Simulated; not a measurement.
A run for the program: R-SVWN5/def2-TZVPPD on C2H2 (SMILES C#C). Files ending in .json are basis or fitting sets from the Basis Set Exchange.

Input:
```yaml
crystal:
  periodic: [false, false, false]
  atoms:
    - {symbol: C, position_ang: [-0.04807336, 0.49295128, 0.17416327]}
    - {symbol: C, position_ang: [-0.00730491, -0.26668080, -0.75058010]}
    - {symbol: H, position_ang: [-0.08614730, 1.15266238, 1.00907191]}
    - {symbol: H, position_ang: [0.02992696, -0.93229205, -1.57819080]}
basis:
  gaussian:
    orbitals: def2-TZVPPD.json
hamiltonian:
  xc: {name: SVWN5}
scf: {lower_state_search: off}
```

Task: Give the final energy of this run.

Result: -76.6241 hartree.
